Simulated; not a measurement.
Consider the isomerisation: `C=C/C=C\C` → `CC1=CC1C`.

Calculated with an electronic-structure code (gas phase, PBE0-D4/def2-TZVP geometries, no zero-point term in ΔE). CBS: MP2 limit from def2 TZ/QZ plus the TZ coupled-cluster correction, frozen cores. Functionals use def2-TZVPP. B3LYP here is the variant with VWN-RPA as its local correlation; programs differ in this. One conformer a species, not always the lowest.

| level | ΔE (kJ/mol) |
| --- | --- |
| B3LYP | 136.3 |
| HF/def2-TZVPP | 141.9 |

Q: What does CCSD(T)/CBS give? (An estimate is asked.)

A: The calculation gave: +128.5 kJ/mol. The listed levels differ from it by 7.8, 13.4 kJ/mol.

Largest T1 diagnostic among the species: 0.011.

From PBE to PBE0 (25 % exact exchange), in def2-TZVPP and without D4, ΔE moves by −4.6 kJ/mol. In def2-TZVPP, CCSD(T) changes the Hartree–Fock value by −13.0 kJ/mol (the triples alone add +1.4 kJ/mol) and MP2 changes it by −26.3 kJ/mol.

CCSD(T)/CBS has its own doubt, a few kJ/mol and more with outer-core shells, so smaller differences from it don't rank the levels.

Wall times of runs on species here (13 atoms): PBE0-D4/def2-TZVPP single point (2 runs), 2.1 to 2.9 s each; CCSD(T)/def2-TZVPP single point (2 runs), 2.5 to 3.1 min each. They ran on 4 threads of Arm Neoverse V1 or Arm Neoverse V2. The hosts were shared, so the times are rough. The program was a development build.
